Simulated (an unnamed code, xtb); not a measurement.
One start, two levels: C6H6 (intended: SMILES C12C3C1C4C2C34), flat, with all ring bonds of one length except C3–C4, whose atoms lie at opposite ends, too far apart to be bonded. Lost bonds below are counted against the intended structure.

```xyz
12

C      0.7543    -0.6831     0.3109
C     -0.6747    -0.4238     0.7050
C      0.1086    -1.5122     1.3880
C     -0.1084     1.5123    -1.3882
C      0.6749     0.4240    -0.7052
C     -0.7541     0.6832    -0.3111
H      1.7874    -1.0791     0.2241
H     -1.6791    -0.4505     1.1805
H      0.1673    -2.3301     2.1388
H     -0.1670     2.3288    -2.1376
H      1.6795     0.4506    -1.1809
H     -1.7888     1.0798    -0.2242
```
Charge 0, spin multiplicity 1.

With GFN2-xTB (xtb 6.7.1) the first stationary point (minimum) lies 370.7 kcal/mol below the start; it rearranges (lost C1–C2, C3–C4, C5–C6), SMILES c1ccccc1; point group D6h.

What does PBE0-D3(BJ)/def2-TZVP, restricted in the unnamed code give from the same start?

The same connectivity: the first stationary point (minimum) lies 421.9 kcal/mol below the start; it rearranges (lost C1–C2, C3–C4, C5–C6), SMILES c1ccccc1; point group D6h.
Distances (Å): C1–C3 1.388, C1–C5 1.388, C1–H7 1.084, C2–C3 1.388, C2–C6 1.388, C2–H8 1.084, C3–H9 1.084, C4–C5 1.388, C4–C6 1.388, C4–H10 1.084, C5–H11 1.084, C6–H12 1.084; angles (°): C3–C1–C5 120.0, C3–C1–H7 120.0, C5–C1–H7 120.0, C3–C2–C6 120.0, C3–C2–H8 120.0, C6–C2–H8 120.0, C1–C3–C2 120.0, C1–C3–H9 120.0, C2–C3–H9 120.0, C5–C4–C6 120.0, C5–C4–H10 120.0, C6–C4–H10 120.0, C1–C5–C4 120.0, C1–C5–H11 120.0 (the first ones only). PBE0-D3(BJ): The intended structure (SMILES C12C3C1C4C2C34) lies 110.0 kcal/mol higher at this level. Bonds are judged by distance (1.2 times the sum of covalent radii, 1.32 for bridging hydrogen, 1.5 where pieces are held stiffly; atoms across a flat four-ring of two O, N, S or halogen bridges, and doubly bridged s-block atoms, are not joined).
